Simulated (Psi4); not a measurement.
# HF/STO-3G run of C4H7ClO (SMILES C=COCCCl)

What is the energy change on altering one bond length of C4H7ClO at HF/STO-3G? 

Program for the calculation: Psi4 1.11.

1 further run of the same task is left out (set aside as unsound or not needed).

## 1. The system as given

C4H7ClO: 13 atoms, total charge 0, spin state singlet. SMILES: `C=COCCCl`. The coordinates come from a PBE0-D4/def2-TZVP relaxation. This is one conformer, not always the lowest.

Bond lengths: C1–C2 1.328 Å, C2–O3 1.347 Å, O3–C4 1.410 Å, C4–C5 1.508 Å, C5–Cl6 1.776 Å, C1–H7 1.081 Å, C1–H8 1.081 Å, C2–H9 1.084 Å, C4–H10 1.096 Å, C4–H11 1.096 Å, C5–H12 1.089 Å, C5–H13 1.089 Å. Some angles: C1–C2–O3 127.8°, C2–O3–C4 116.6°, O3–C4–C5 106.6°, C4–C5–Cl6 109.5°, C1–C2–H9 122.1°, O3–C2–H9 110.1°, C2–C1–H7 118.6°, C2–C1–H8 123.7°, O3–C4–H10 110.5°, O3–C4–H11 110.5°.

## 2. Energy and gradient at HF/STO-3G

Input file c4h7clo.py:

```python
import psi4

psi4.set_memory('2200 MB')
psi4.set_num_threads(1)
psi4.set_output_file('c4h7clo.out', False)

geom = psi4.geometry("""
0 1
C      2.153940    -0.238330     0.567060
C      1.519120     0.786680     0.009150
O      0.213470     0.874840    -0.311790
C     -0.584410    -0.251350    -0.024760
C     -1.985660     0.087550    -0.468600
Cl    -3.061190    -1.287150    -0.140360
H      3.213270    -0.147440     0.761250
H      1.670210    -1.165790     0.841020
H      2.030720     1.705690    -0.254990
H     -0.564450    -0.472190     1.048720
H     -0.213600    -1.131510    -0.562690
H     -2.371250     0.949260     0.073940
H     -2.020180     0.289730    -1.537940
units angstrom
symmetry c1
""")

psi4.set_options({
    'basis': 'STO-3G',
    'puream': True,
    'e_convergence': 1e-09,
    'd_convergence': 1e-08,
    'scf_type': 'pk',
})

E = psi4.gradient("scf")
print('gradient / Eh bohr^-1')
print(E.np.round(6))
for k, v in sorted(psi4.core.scalar_variables().items()):
    print(f'{k:45s} {v:18.10f}')
```

Started as:

```console
$ python c4h7clo.py
```

c4h7clo.out, shortened:

```text
[...]
  Running in c1 symmetry.
[...]
  Nuclear repulsion =  277.781626051596788
[...]
  Multiplicity = 1
[...]
  Nalpha       = 28
  Nbeta        = 28
[...]
    Number of basis functions: 41
[...]
   @RHF iter   1:  -681.99035259913921   -3.83133e+00   8.13747e-03 DIIS/ADIIS
[...]
   @RHF iter  12:  -682.07316508477504    4.54747e-13   1.52615e-09 DIIS
[...]
    Orbital Energies [Eh]
    ---------------------
    Doubly Occupied:
       1A   -103.688636     2A    -20.316978     3A    -11.134896
       4A    -11.134547     5A    -11.096835     6A    -11.002931
       7A    -10.372853     8A     -7.817006     9A     -7.811395
      10A     -7.811333    11A     -1.361124    12A     -1.095103
      13A     -0.986381    14A     -0.932850    15A     -0.823412
      16A     -0.736454    17A     -0.664165    18A     -0.641870
      19A     -0.605671    20A     -0.560138    21A     -0.546423
      22A     -0.506269    23A     -0.468955    24A     -0.449172
      25A     -0.424053    26A     -0.384911    27A     -0.384905
      28A     -0.281821
[...]
  @RHF Final Energy:  -682.07316508477504
   => Energetics <=
    Nuclear Repulsion Energy =            277.7816260515967883
    One-Electron Energy =               -1491.6274115587882534
    Two-Electron Energy =                 531.7726204224164803
    Total Energy =                       -682.0731650847750416
[...]
 Multipole Moments:
 ------------------------------------------------------------------------------------
     Multipole            Electronic (a.u.)      Nuclear  (a.u.)        Total (a.u.)
 ------------------------------------------------------------------------------------
 L = 1.  Multiply by 2.5417464519 to convert [e a0] to [Debye]
 Dipole X            :         -8.6407170            9.1640743            0.5233573
 Dipole Y            :         -2.2346978            2.6145007            0.3798029
 Dipole Z            :         -0.9690977            0.9278683           -0.0412294
 Magnitude           :                                                    0.6479607
[...]
  -Total Gradient:
     Atom            X                  Y                   Z
    ------   -----------------  -----------------  -----------------
       1        0.003749483781    -0.019008245965     0.008579362091
       2       -0.044183310012     0.032109857703    -0.022805363174
       3        0.033775988580    -0.030431617899     0.019833302123
       4       -0.024682432204     0.019118098072    -0.013185824723
       5        0.014254103205    -0.018753483400     0.010766097087
       6        0.017340196488     0.019388174754    -0.004155751776
       7        0.003082265829     0.002969563759    -0.000532516968
       8       -0.003167078092    -0.004039040006     0.000972067448
       9       -0.003941610170    -0.002894072460     0.000339486295
      10        0.002400840503     0.002778119038     0.000149628854
      11        0.002663932063     0.002256744211    -0.001115084814
      12       -0.000645555084    -0.001748978432     0.000568134921
[...]
```

The script printed:

```text
gradient / Eh bohr^-1
[[ 0.003749 -0.019008  0.008579]
 [-0.044183  0.03211  -0.022805]
 [ 0.033776 -0.030432  0.019833]
 [-0.024682  0.019118 -0.013186]
 [ 0.014254 -0.018753  0.010766]
 [ 0.01734   0.019388 -0.004156]
 [ 0.003082  0.00297  -0.000533]
 [-0.003167 -0.004039  0.000972]
 [-0.003942 -0.002894  0.000339]
 [ 0.002401  0.002778  0.00015 ]
 [ 0.002664  0.002257 -0.001115]
 [-0.000646 -0.001749  0.000568]
 [-0.000647 -0.001745  0.000586]]
CURRENT ENERGY                                   -682.0731650848
CURRENT REFERENCE ENERGY                         -682.0731650848
DD SOLVATION ENERGY                                 0.0000000000
HF KINETIC ENERGY                                 672.0771203691
HF POTENTIAL ENERGY                             -1354.1502854539
HF TOTAL ENERGY                                  -682.0731650848
HF VIRIAL RATIO                                     2.0148733596
NUCLEAR REPULSION ENERGY                          277.7816260516
ONE-ELECTRON ENERGY                             -1491.6274115588
PCM POLARIZATION ENERGY                             0.0000000000
PE ENERGY                                           0.0000000000
SCF ITERATION ENERGY                             -682.0731650848
SCF ITERATIONS                                     12.0000000000
SCF TOTAL ENERGY                                 -682.0731650848
TWO-ELECTRON ENERGY                               531.7726204224
```

Wall time 2.9 s (1 thread of AMD EPYC 7R43 (Zen 3), shared host); peak memory 0.18 GiB.

## 3. The distorted shape

Input file input.dat:

```
memory 2.2 GB

molecule {
  0 1
  C      2.164297    -0.298987     0.887879
  C      1.529477     0.726023     0.329969
  O      0.223827     0.814183     0.009029
  C     -0.574053    -0.312007     0.296059
  C     -1.975303     0.026893    -0.147781
  Cl    -3.050833    -1.347807     0.180459
  H      3.223627    -0.208097     1.082069
  H      1.680567    -1.226447     1.161839
  H      2.041077     1.645033     0.065829
  H     -0.554093    -0.532847     1.369539
  H     -0.203243    -1.192167    -0.241871
  H     -2.360893     0.888603     0.394759
  H     -2.020180     0.289730    -1.537940
  symmetry c1
  no_reorient
  no_com
}

set globals {
  puream true
  e_convergence 1e-09
  d_convergence 1e-08
  scf_type pk
}

energy_value, wavefunction = gradient('scf/STO-3G', return_wfn=True)
oeprop(wavefunction, 'WIBERG_LOWDIN_INDICES', 'MULLIKEN_CHARGES', 'QUADRUPOLE', title='SCF')
print_variables()
```

Started as:

```console
$ psi4 -i input.dat -o output.dat -n 1
```

output.dat, shortened:

```text
[...]
  Running in c1 symmetry.
[...]
  Nuclear repulsion =  276.375735559894338
[...]
  Multiplicity = 1
[...]
  Nalpha       = 28
  Nbeta        = 28
[...]
    Number of basis functions: 41
[...]
   @RHF iter   1:  -681.92690013414483   -3.94849e+00   8.47440e-03 DIIS/ADIIS
[...]
   @RHF iter  12:  -682.01678056316564   -9.09495e-13   1.69417e-09 DIIS
[...]
  @RHF Final Energy:  -682.01678056316564
   => Energetics <=
    Nuclear Repulsion Energy =            276.3757355598943377
    One-Electron Energy =               -1488.9579242250629250
    Two-Electron Energy =                 530.5654081020029480
    Total Energy =                       -682.0167805631656393
[...]
  -Total Gradient:
     Atom            X                  Y                   Z
    ------   -----------------  -----------------  -----------------
       1        0.003702892363    -0.019008118318     0.008543778601
       2       -0.044176692554     0.032133464966    -0.022826839895
       3        0.033315627944    -0.030548908536     0.019355593179
       4       -0.025192242324     0.018877645867    -0.007565301397
       5        0.018555461089    -0.040682021730     0.146333939307
       6        0.017252265332     0.019101156631    -0.003324491153
       7        0.003091188830     0.002985421919    -0.000533828972
       8       -0.003173696958    -0.004039020061     0.000980767737
       9       -0.003941455172    -0.002894003975     0.000340643143
      10        0.002908047020     0.002680660727    -0.000629575070
      11        0.002249125037     0.002538760573    -0.001729989635
      12        0.001273086873    -0.005170977432     0.003160269994
[...]
  Mulliken Charges: (a.u.)
   Center  Symbol    Alpha    Beta     Spin     Total
       1     C     3.09179  3.09179  0.00000 -0.18359
       2     C     2.96108  2.96108  0.00000  0.07784
       3     O     4.12667  4.12667  0.00000 -0.25335
       4     C     2.98745  2.98745  0.00000  0.02509
       5     C     3.00818  3.00818  0.00000 -0.01637
       6    CL     8.58602  8.58602  0.00000 -0.17204
       7     H     0.46772  0.46772  0.00000  0.06456
       8     H     0.46976  0.46976  0.00000  0.06049
       9     H     0.46116  0.46116  0.00000  0.07768
      10     H     0.46136  0.46136  0.00000  0.07728
      11     H     0.46116  0.46116  0.00000  0.07767
[...]
```

Wall time 2.9 s (1 thread of AMD EPYC 7R43 (Zen 3), shared host); peak memory 0.18 GiB.

## 4. Results

At HF/STO-3G:

```
                                                          quantity          value
                                         first shape: total energy  -682.07317 Eh
                                        first shape: dipole moment         1.65 D
                                          first shape: HOMO energy       -7.67 eV
                                          first shape: LUMO energy        8.86 eV
                                        first shape: HOMO–LUMO gap       16.52 eV
                             first shape: largest force on an atom     3.044 eV/Å
                                     distorted shape: total energy  -682.01678 Eh
                                    distorted shape: dipole moment         1.65 D
                                      distorted shape: HOMO energy       -7.66 eV
                                      distorted shape: LUMO energy        8.86 eV
                                    distorted shape: HOMO–LUMO gap       16.52 eV
                         distorted shape: largest force on an atom     7.868 eV/Å
energy change with the C5–H13 bond stretched from 1.089 to 1.415 Å       1.534 eV
```

In words: With the C5–H13 bond stretched from 1.089 to 1.415 Å the energy rises by 1.53 eV (35 kcal/mol). The first shape isn't relaxed at this level, so the change isn't measured from a minimum. The minimal basis adds a large error of its own. The largest force (first shape) is 3.04 eV/Å: the shape isn't a stationary point for this species at this level.
